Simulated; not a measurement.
C3H5, charge +1, triplet, geometry from GFN2-xTB of the parent state (a state made from the parent by changing its charge; the spin is typed, not shown lowest); SVWN5/def2-SV(P).

Input for the program:
Input:
```yaml
crystal:
  periodic: [false, false, false]
  atoms:
    - {symbol: C, position_ang: [1.31352899, 0.25622584, -0.02192716]}
    - {symbol: C, position_ang: [0.02590858, 0.37408297, -0.01022305]}
    - {symbol: H, position_ang: [1.83787885, -0.70392499, -0.00249333]}
    - {symbol: H, position_ang: [1.97053843, 1.11335976, -0.05223491]}
    - {symbol: C, position_ang: [-1.20640148, -0.39885089, 0.02447718]}
    - {symbol: H, position_ang: [-1.00835162, -1.47840810, 0.05083729]}
    - {symbol: H, position_ang: [-1.78896803, -0.13645457, 0.90819127]}
    - {symbol: H, position_ang: [-1.80931420, -0.18331958, -0.85826214]}
basis:
  gaussian:
    orbitals: def2-SV_P_.json
hamiltonian:
  xc: {name: SVWN5}
total_charge: 1
magnetization: {spin_polarized: true, initial_magnetization: 2}
```
The basis file holds def2-SV(P) in the JSON format of the Basis Set Exchange.

The log (banner, timings and long lists left out):

```
Functional definition: SVWN5
724 factors; their error is unknown
mean field evaluation 1: about -3135.1542 eV, gradient 4.6e1 eV
mean field evaluation 2: about -3130.3923 eV, gradient 5.4e1 eV
mean field evaluation 4: about -3146.4267 eV, gradient 4.5e0 eV
mean field evaluation 8: about -3146.5108 eV, gradient 1.3e-1 eV
mean field evaluation 16: about -3146.5109 eV, gradient 4.9e-5 eV
mean field -3146.51088232 eV, -115.6321421434 hartree, gradient 4.9e-5 eV, S^2 2.002231; 0 other end points of the search recorded, 0 dependent functions left out
reference -3146.51090553 eV, -115.6321429965 hartree; 12, 10 occupied and 40, 42 virtual orbitals, 724 factors
Total energy: -3146.51090553 eV, -115.6321429965 hartree
```
